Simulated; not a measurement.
Input (B3LYP-D3(BJ)/def2-TZVP):

Input:
```yaml
crystal:
  periodic: [false, false, false]
  atoms:
    - {symbol: C, position_ang: [0.01239244, 0.00423580, 0.55989964]}
    - {symbol: Cl, position_ang: [-0.01715277, 1.67919500, -0.15718437]}
    - {symbol: Cl, position_ang: [1.44074692, -0.81261975, -0.22349766]}
    - {symbol: Cl, position_ang: [-1.44581383, -0.83051797, -0.14620186]}
basis:
  gaussian:
    orbitals: def2-TZVP
hamiltonian:
  xc: b3lyp
  dispersion: d3bj
total_charge: -1
relax: {f_tol: 0.002, max_steps: 150}
```

Output:

```
WARN dft: RAYON_NUM_THREADS=4 ignored (pool sized by the plan → 4); use --threads N
Functional definition: B3LYP
integrals: 0.07 GiB planned
969 factors; their error is unknown
mean field: 0.61 GiB planned
mean field evaluation 1: about -38606.7913 eV, gradient 1.7e1 eV
mean field evaluation 2: about -38606.8836 eV, gradient 1.6e1 eV
mean field evaluation 4: about -38607.4309 eV, gradient 2.0e0 eV
mean field evaluation 8: about -38607.4394 eV, gradient 7.5e-2 eV
mean field evaluation 16: about -38607.5286 eV, gradient 5.5e-5 eV
mean field -38607.52862067 eV, -1418.8005076868 hartree, gradient 5.5e-5 eV, S^2 0.000000; 0 other end points of the search recorded, 0 dependent functions left out
the calculation of the forces begins
reference -38607.52884300 eV, -1418.8005158573 hartree; 29, 29 occupied and 113, 113 virtual orbitals, 969 factors
relax step   1: F+E_penalty+E_count = -38607.77605648 eV  Δ(F+E_penalty+E_count) = +0.000e0 eV  max|allowed force component| = 1.330e0 eV/Å  Δτ_max = 0.0000 Å  (27 SCF iters, accepted)
these checks for a lower state are left out or cut short: starts, cluster_reference, orbital_swaps, neighbouring_geometries, increment
integrals: 0.07 GiB planned
969 factors; their error is unknown
mean field: 0.61 GiB planned
mean field -38607.59997286 eV, -1418.8031298316 hartree, gradient 2.1e-5 eV, S^2 0.000000; 0 other end points of the search recorded, 0 dependent functions left out
the calculation of the forces begins
reference -38607.60019655 eV, -1418.8031380519 hartree; 29, 29 occupied and 113, 113 virtual orbitals, 969 factors
relax step   2: F+E_penalty+E_count = -38607.84587826 eV  Δ(F+E_penalty+E_count) = -6.982e-2 eV  max|allowed force component| = 9.298e-1 eV/Å  Δτ_max = 0.0198 Å  (31 SCF iters, accepted)
these checks for a lower state are left out or cut short: starts, cluster_reference, orbital_swaps, neighbouring_geometries, increment
integrals: 0.07 GiB planned
969 factors; their error is unknown
mean field: 0.60 GiB planned
mean field -38607.67512711 eV, -1418.8058916993 hartree, gradient 1.3e-5 eV, S^2 0.000000; 0 other end points of the search recorded, 0 dependent functions left out
the calculation of the forces begins
reference -38607.67535577 eV, -1418.8059001024 hartree; 29, 29 occupied and 113, 113 virtual orbitals, 969 factors
relax step   3: F+E_penalty+E_count = -38607.91586564 eV  Δ(F+E_penalty+E_count) = -6.999e-2 eV  max|allowed force component| = 6.273e-2 eV/Å  Δτ_max = 0.0535 Å  (32 SCF iters, accepted)
these checks for a lower state are left out or cut short: starts, cluster_reference, orbital_swaps, neighbouring_geometries, increment
integrals: 0.07 GiB planned
969 factors; their error is unknown
mean field: 0.60 GiB planned
mean field evaluation 32: about -38607.5836 eV, gradient 6.0e-1 eV
mean field -38607.67446166 eV, -1418.8058672442 hartree, gradient 2.1e-5 eV, S^2 0.000000; 0 other end points of the search recorded, 0 dependent functions left out
the calculation of the forces begins
reference -38607.67468983 eV, -1418.8058756293 hartree; 29, 29 occupied and 113, 113 virtual orbitals, 969 factors
relax step   4: F+E_penalty+E_count = -38607.91612458 eV  Δ(F+E_penalty+E_count) = -2.589e-4 eV  max|allowed force component| = 6.127e-2 eV/Å  Δτ_max = 0.0093 Å  (30 SCF iters, accepted)
these checks for a lower state are left out or cut short: starts, cluster_reference, orbital_swaps, neighbouring_geometries, increment
integrals: 0.07 GiB planned
969 factors; their error is unknown
mean field: 0.60 GiB planned
mean field -38607.67505319 eV, -1418.8058889828 hartree, gradient 2.1e-5 eV, S^2 0.000000; 0 other end points of the search recorded, 0 dependent functions left out
the calculation of the forces begins
reference -38607.67528140 eV, -1418.8058973692 hartree; 29, 29 occupied and 113, 113 virtual orbitals, 969 factors
relax step   5: F+E_penalty+E_count = -38607.91641414 eV  Δ(F+E_penalty+E_count) = -2.896e-4 eV  max|allowed force component| = 8.544e-3 eV/Å  Δτ_max = 0.0052 Å  (31 SCF iters, accepted)
these checks for a lower state are left out or cut short: starts, cluster_reference, orbital_swaps, neighbouring_geometries, increment
integrals: 0.07 GiB planned
969 factors; their error is unknown
mean field: 0.60 GiB planned
mean field -38607.67505934 eV, -1418.8058892088 hartree, gradient 4.5e-5 eV, S^2 0.000000; 0 other end points of the search recorded, 0 dependent functions left out
the calculation of the forces begins
reference -38607.67528757 eV, -1418.8058975960 hartree; 29, 29 occupied and 113, 113 virtual orbitals, 969 factors
relax step   6: F+E_penalty+E_count = -38607.91641717 eV  Δ(F+E_penalty+E_count) = -3.025e-6 eV  max|allowed force component| = 1.900e-4 eV/Å  Δτ_max = 0.0005 Å  (20 SCF iters, accepted)
integrals: 0.07 GiB planned
969 factors; their error is unknown
mean field: 0.60 GiB planned
mean field evaluation 64: about -38607.6751 eV, gradient 2.3e-3 eV
mean field -38607.67505934 eV, -1418.8058892088 hartree, gradient 4.5e-5 eV, S^2 0.000000; 1 other end points of the search recorded, 0 dependent functions left out
the calculation of the forces begins
reference -38607.67528757 eV, -1418.8058975960 hartree; 29, 29 occupied and 113, 113 virtual orbitals, 969 factors
Total energy: -38607.91664539 eV, -1418.8147673324 hartree
Atom 0 at     0.014058     0.003387     0.623123 Å, force    -0.000047     0.000027    -0.000190 eV/Å
Atom 1 at    -0.018119     1.741181    -0.177629 Å, force     0.000007    -0.000154     0.000070 eV/Å
Atom 2 at     1.493907    -0.842899    -0.246332 Å, force    -0.000100     0.000055     0.000052 eV/Å
Atom 3 at    -1.499673    -0.861376    -0.166146 Å, force     0.000140     0.000073     0.000068 eV/Å
Dipole moment:    -0.004923     0.001983    -0.183672 e Å
```
